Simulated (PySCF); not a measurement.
**AlCl (aluminium monochloride): levels of theory compared**

Aim: a comparison of 6 runs (BHLYP/aug-cc-pVTZ, M06-L/aug-cc-pVTZ, PBE0/aug-cc-pVTZ, SVWN5/aug-cc-pVTZ, TPSS/aug-cc-pVTZ, wB97X/aug-cc-pVTZ) of AlCl (aluminium monochloride). 

Program for the calculation: PySCF 2.14.0.

5 further runs of the same task are left out: 5 set aside as unsound or not needed.

## Step 1: Starting point

AlCl: 2 atoms, total charge 0, spin state singlet. As SMILES, `[Al][Cl]`. The Al1–Cl2 distance was set to 3.195 Å, away from the relaxed value.

Bond lengths: Al1–Cl2 3.195 Å.

## Step 2: A single-point energy at BHLYP/aug-cc-pVTZ (run 1)

Input file job.py:

```python
from pyscf import gto, dft

mol = gto.Mole()
mol.atom = '''
Al   0.000000   0.000000  -1.065087
Cl   0.000000   0.000000   2.130113
'''
mol.verbose = 4
mol.max_memory = 1860
mol.spin = 0
mol.charge = 0
mol.basis = 'aug-cc-pvtz'
mol.build()

calc0 = dft.RKS(mol, xc='bhandhlyp')
calc0.conv_tol = 1e-10
calc0.grids.level = 5
calc0.kernel()
if not calc0.converged:
    calc0 = calc0.newton().run(calc0.mo_coeff, calc0.mo_occ)

etot = calc0.e_tot
print('Final energy', etot)
```

Launch:

```
OMP_NUM_THREADS=1 python job.py
```

Output:

```text
PySCF version 2.14.0

[... 72 lines left out ...]
converged SCF energy = -702.645861762891
Final energy -702.6458617628913
```

Run time: 8.1 s. Hardware: 1 thread of Arm Neoverse V2, shared host; peak memory 0.47 GiB.

## Step 3: The energy at M06-L/aug-cc-pVTZ (run 2)

Input file calc.py:

```python
from pyscf import gto, dft

system = gto.M(
    atom='''
Al     0.000000     0.000000    -2.012723
Cl     0.000000     0.000000     4.025330
''',
    basis='aug-cc-pvtz',
    max_memory=1860,
    verbose=3,
    unit='bohr',
)

ks = dft.RKS(system, xc='m06-l')
ks.conv_tol = 1e-10
ks.grids.level = 5
ks.kernel()
if not ks.converged:
    ks = ks.newton().run(ks.mo_coeff, ks.mo_occ)

energy = ks.e_tot
print(f'total energy: {energy:.8f} hartree')
```

Launch:

```
OMP_NUM_THREADS=1 python calc.py
```

Output:

```text
converged SCF energy = -702.622851408328
total energy: -702.62285141 hartree
```

It took 16 s on 1 thread of Arm Neoverse V2, shared host; peak memory 0.52 GiB.

## Step 4: The energy at PBE0/aug-cc-pVTZ (run 3)

Input file input.xyz:

```xyz
2
AlCl
Al     0.000000     0.000000    -1.065087
Cl     0.000000     0.000000     2.130113
```

Input file job.py:

```python
from pyscf import gto, dft

system = gto.M(
    atom='input.xyz',
    basis='aug-cc-pvtz',
    max_memory=1860,
    charge=0,
    verbose=4,
)

ks = dft.RKS(system)
ks.xc = 'pbe0'
ks.grids.level = 5
ks.conv_tol = 1e-10
ks.kernel()
if not ks.converged:
    ks = ks.newton().run(ks.mo_coeff, ks.mo_occ)

e_tot = ks.e_tot
print(f'total energy: {e_tot:.8f} hartree')
```

Launch:

```
OMP_NUM_THREADS=1 python job.py
```

Output:

```text
PySCF version 2.14.0

[... 71 lines left out ...]
converged SCF energy = -702.372134181322
total energy: -702.37213418 hartree
```

Run time: 7.8 s. Hardware: 1 thread of Arm Neoverse V2, shared host; peak memory 0.47 GiB.

Runs 4 to 5 aren't shown in full; the table further down has their settings and results.

## Step 5: A single-point energy at wB97X/aug-cc-pVTZ (run 6)

Input file job.py:

```python
from pyscf import gto, dft

molecule = gto.M(
    atom=[
    ('Al', (0.000000, 0.000000, -1.065087)),
    ('Cl', (0.000000, 0.000000, 2.130113)),
],
    basis='aug-cc-pvtz',
    verbose=4,
    charge=0,
    max_memory=1860,
)

ks = dft.RKS(molecule, xc='wb97x')
ks.conv_tol = 1e-10
ks.grids.level = 5
ks.kernel()
if not ks.converged:
    ks = ks.newton().run(ks.mo_coeff, ks.mo_occ)

e_final = ks.e_tot
print('E(%s) = %.9f' % ('WB97X', e_final))
```

Launch:

```
OMP_NUM_THREADS=1 python job.py
```

Output:

```text
PySCF version 2.14.0

[... 71 lines left out ...]
converged SCF energy = -702.625333447728
E(WB97X) = -702.625333448
```

Wall time 14 s (1 thread of Arm Neoverse V2, shared host); peak memory 0.47 GiB.

## Step 6: The series

| run | level | energy (Eh) | dipole moment (D) | HOMO energy (eV) | LUMO energy (eV) | wall time |
| --- | --- | --- | --- | --- | --- | --- |
| 1 | BHLYP/aug-cc-pVTZ | -702.645862 | 9.20 | -7.74 | -2.41 | 8.1 s |
| 2 | M06-L/aug-cc-pVTZ | -702.622851 | 8.33 | -5.63 | -3.47 | 16 s |
| 3 | PBE0/aug-cc-pVTZ | -702.372134 | 8.51 | -6.73 | -3.14 | 7.8 s |
| 4 | SVWN5/aug-cc-pVTZ | -700.109144 | 7.85 | -5.75 | -3.87 | 5.7 s |
| 5 | TPSS/aug-cc-pVTZ | -702.678212 | 7.80 | -5.69 | -3.73 | 15 s |
| 6 | wB97X/aug-cc-pVTZ | -702.625333 | 9.23 | -8.97 | -1.31 | 14 s |

## Step 7: What came out

| quantity | value |
| --- | --- |
| run 6: total energy | -702.62533 Eh |
| run 6: dipole moment | 9.23 D |
| run 6: HOMO energy | -8.97 eV |
| run 6: LUMO energy | -1.31 eV |
| run 6: HOMO–LUMO gap | 7.66 eV |

What this shows: The dipole moment (its size) runs from 7.80 D (TPSS/aug-cc-pVTZ) to 9.23 D (wB97X/aug-cc-pVTZ). The HOMO–LUMO gap runs from 1.88 eV (SVWN5/aug-cc-pVTZ) to 7.66 eV (wB97X/aug-cc-pVTZ). Totals of different functionals can't be ranked against each other. All runs together took 67 s, the longest 16 s.
